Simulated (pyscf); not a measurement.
H₂N–NH₂ (SMILES NN) + SiH₃• (SMILES [SiH3]) -> •HN–NH₂ (SMILES [NH]N) + SiH₄ (SMILES [SiH4]), a hydrogen abstraction (doublet surface; H–N broken, H–Si formed). Structures and frequencies: ωB97X-D3(BJ)/def2-SVP in PySCF. MP2 and CC: frozen core, UHF for open shells. ΔMP2 is the change of the MP2 total energy from the triple- to the quadruple-zeta basis. Energies in kcal/mol from the separated reactants.

Small-basis levels: PySCF, no dispersion term, spherical d functions. AM1 to PM7: differences of heats of formation from MOPAC, which are fitted to 298 K values and so differ in kind from electronic energies by zero-point and thermal terms. Open shells are spin-unrestricted. 

```json
[
 {"level": "HF/STO-3G", "barrier": "14.0", "reaction energy": "-24.3"},
 {"level": "SVWN5/6-31G*", "barrier": "-8.2", "reaction energy": "-7.6"},
 {"level": "BP86/6-31G*", "barrier": "-0.1", "reaction energy": "-10.3"},
 {"level": "B3LYP/3-21G", "barrier": "1.1", "reaction energy": "-7.5"},
 {"level": "B3LYP/6-31G*", "barrier": "5.4", "reaction energy": "-11.1"},
 {"level": "B3LYP/6-311+G**", "barrier": "8.5", "reaction energy": "-9.1"},
 {"level": "PM6", "barrier": "5.3", "reaction energy": "-21.4"},
 {"level": "CCSD(T)/def2-TZVPP + ΔMP2(QZVPP)", "barrier": "12.7", "reaction energy": "-6.9"}
]
```

Against the last row the barrier runs from -20.9 (SVWN5/6-31G*) to +1.3 kcal/mol (HF/STO-3G); HF/STO-3G happens to lie closest here (1.3 kcal/mol apart). At SVWN5/6-31G* this geometry lies under both sides, and at BP86/6-31G* just under the reactants, so these entries may be no barriers of those levels: they are single points on another level's saddle. CCSD(T)/def2-TZVPP + ΔMP2(QZVPP) has limits of its own. One saddle was located; it need not be the lowest between these sides. The angle at the transferred H is 160°. The CCSD(T) − MP2 part came from the unnamed code, without density fitting, on the same reference.
